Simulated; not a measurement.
# LiC (doublet): wave-function methods side by side, aug-cc-pVTZ

The task here is to estimate one member of a computed series from the others.

Computed with an electronic-structure code, Gaussian basis. Level: aug-cc-pVTZ, core rule «outside noble gas», up to 2 orbitals frozen.

Plan: UHF; CCSD(T) on ROHF; CCSD(T) on UHF; BCCD(T) on ROHF; CCSDT(Q) on ROHF; CCSDT(Q) on UHF.

22 further runs of the same task are left out: 5 for a known fault of the program, 6 that didn't finish, 11 set aside as unsound or not needed. Runs told in other sessions of the task aren't counted.

### The system

The geometry is a PBE0/def2-TZVP stationary point (not a proven minimum) of the parent state, kept for this charge and spin.

2 atoms, charge 0, spin multiplicity 2.

Atoms are counted from 1 here; the program's logs count them from 0.

Bond lengths: C1–Li2 2.280 Å.

The first run:

The input, in.yaml:

```yaml
crystal:
  periodic: [false, false, false]
  atoms:
    - {symbol: C, position_ang: [0.000000, 0.000000, 0.000000]}
    - {symbol: Li, position_ang: [0.000000, 0.000000, 2.280000]}
basis:
  gaussian: {orbitals: aug-cc-pVTZ}
magnetization: {spin_polarized: true, initial_magnetization: 1}
hamiltonian: {xc: hf}
output: {orbitals: {seedname: orbitals}}
```

Launch:

```
$ dft run in.yaml --threads 1 --pin off --events-out ev --progress --plain --max-ram 2393MiB
```

Among the steps run: UHF; CCSD(T) on ROHF; CCSD(T) on UHF; BCCD(T) on ROHF; CCSDT(Q) on ROHF; CCSDT(Q) on UHF.

One table of the session follows, with a row left open; its other results are not shown here.

```
   method  from RCCSDT(Q) (meV)
     ROHF               +3986.0
      UHF               +2967.8
     RMP2                +887.2
     UMP2                +488.3
    RCCSD                +229.2
    UCCSD                -238.0
 RCCSD(T)                 +62.7
 UCCSD(T)                -495.5
  BCCD(T)                     ?
   RCCSDT                 +14.1
   UCCSDT                -939.8
RCCSDT(Q)                     0
UCCSDT(Q)               -1159.2
```

Estimate the missing values for BCCD(T).

As computed: from RCCSDT(Q) (meV): +64.4. In the column «from RCCSDT(Q) (meV)» it lies between RCCSD(T) (+62.7) and RCCSD (+229.2).

The program flags UCCSD(T), UCCSDT(Q) as in doubt (see the logs), so read those rows with care; the flags are large difference, large orbital response.

Limits of these values: The determinant of HF (⟨S²⟩ 1.73) is far from a pure spin state, so its energy mixes those of several spin states; that is harmless only where they are near-degenerate. The determinant of CCSD(T) (⟨S²⟩ 1.73) is far from a pure spin state, so its energy mixes those of several spin states; high orders of coupled cluster remove much of that, low ones don't. The determinant of CCSDT(Q) (⟨S²⟩ 1.73) is far from a pure spin state, so its energy mixes those of several spin states; high orders of coupled cluster remove much of that, low ones don't. The program flags UCCSD(T), UCCSDT(Q) as in doubt, so read those rows with care; the flags are large difference, large orbital response. Restricted and unrestricted rows rest on different reference determinants; a gap between their highest levels can come from leftover correlation error, from unlike frozen cores or from another state. Warnings in the runs' records: large orbital response.

Run times: 6 timed runs behind this (inputs of 2 atoms) needed 1.3 s to 7.5 min of wall time each (median 43 s), on one thread of Arm Neoverse V1. For example: BCCD(T)/aug-cc-pVTZ, 9.5 s; CCSD(T)/aug-cc-pVTZ (2 runs), 25 to 61 s each; CCSDT(Q)/aug-cc-pVTZ (2 runs), 4.3 to 7.5 min each. The times give a sense of scale, and aren't a controlled comparison. The hosts were shared, and the program was a development build.
